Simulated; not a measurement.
**Volume per atom (Å³) in related cells**

A. Cu (fcc, Fm-3m)
B. Zn (hcp, P6₃/mmc)

Computed with an electronic-structure code (plane waves, PAW), its PAW set soft_1. Each column's cells are at rest at that level. No structure search was made; lower ones may exist.

```json
[
 {"system": "A", "PBE": "11.95"},
 {"system": "B", "PBE": "15.24"}
]
```

With PBE the value of B exceeds that of A by 3.29 Å³.

The program is a quantum-chemistry and plane-wave code.
